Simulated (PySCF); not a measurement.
# Basis-set dependence of excited states

Compound: C4H3F.
SMILES with atom numbers: `[F:1][CH:2]=[C:3]1[CH:4]=[CH:5]1` (hydrogens: H6 on C2; H7 on C4; H8 on C5)

Cartesian coordinates in Å at the PBE0-D3(BJ)/def2-SVP level; atoms count from 1:
```
atom  x, y, z in Å
F1     2.0609    0.5255    1.1688
C2     1.0920   -0.3641    0.8763
C3     0.0835   -0.0555    0.0758
C4    -0.6472    0.8476   -0.7816
C5    -1.1412   -0.3622   -0.6209
H6     1.2222   -1.3334    1.3601
H7    -0.7210    1.8348   -1.2301
H8    -1.9178   -1.0892   -0.8463
```

TDDFT with PBE0 (PySCF), vertical singlets, core orbitals frozen in the response, spherical d and f functions. Geometry: PBE0-D3(BJ)/def2-SVP; no solvent, vibrations or thermal averaging.

Question: Compare 6-31G*, def2-SVP, 6-31+G*, def2-SVPD, aug-cc-pVDZ, def2-TZVP, def2-TZVPD and aug-cc-pVTZ for this molecule.

Answer: 

```
      basis  functions  diffuse  S1 (eV)  S2 (eV)  S3 (eV)  S4 (eV)  S5 (eV)  LUMO (eV)  α (au)
     6-31G*         76       no     4.03     6.54     6.88     7.51     7.79      -0.29    37.3
   def2-SVP         85       no     3.98     6.47     6.79     7.06     7.62      -0.63    39.3
    6-31+G*         96      yes     3.89     5.35     5.43     5.66     6.10      -0.82    44.6
  def2-SVPD        127      yes     3.94     5.74     5.97     6.29     6.73      -0.85    46.3
aug-cc-pVDZ        142      yes     3.85     5.00     5.30     5.41     6.01      -0.88    47.9
  def2-TZVP        173       no     3.90     6.13     6.65     6.72     7.02      -0.78    44.8
 def2-TZVPD        215      yes     3.87     5.33     5.57     5.82     6.51      -0.86    47.9
aug-cc-pVTZ        299      yes     3.85     4.99     5.29     5.39     5.88      -0.90    48.3
```

States are compared by their number. Against the largest diffuse basis here (aug-cc-pVTZ, itself not a converged limit), sets without diffuse functions differ by up to 0.18 eV in S1 and 1.90 eV in S5; the smaller diffuse sets differ by up to 0.09 and 0.84 eV. State by state, the largest deviation of a set without diffuse functions is S1 0.18, S2 1.55, S3 1.60, S4 2.12, S5 1.90 eV. The same number needn't mean the same state in each row. Against aug-cc-pVTZ the polarisability deviates by -23% in 6-31G*, -19% in def2-SVP, -8% in 6-31+G*, -4% in def2-SVPD, -1% in aug-cc-pVDZ, -7% in def2-TZVP, -1% in def2-TZVPD. A single + in a Pople set puts diffuse functions on heavy atoms only.

Cost: 8 timed runs behind this (inputs of 8 atoms) took 4.8 to 32 s of wall time each (median 12 s), on one thread of Arm Neoverse V1. Among them: TDDFT PBE0/6-31G*, 4.8 s; TDDFT PBE0/def2-SVP, 5.5 s; TDDFT PBE0/aug-cc-pVDZ, 11 s; TDDFT PBE0/def2-SVPD, 13 s; TDDFT PBE0/def2-TZVPD, 19 s; TDDFT PBE0/aug-cc-pVTZ, 32 s. Each time covers all that its run computed. The hosts were shared, so the times are rough.
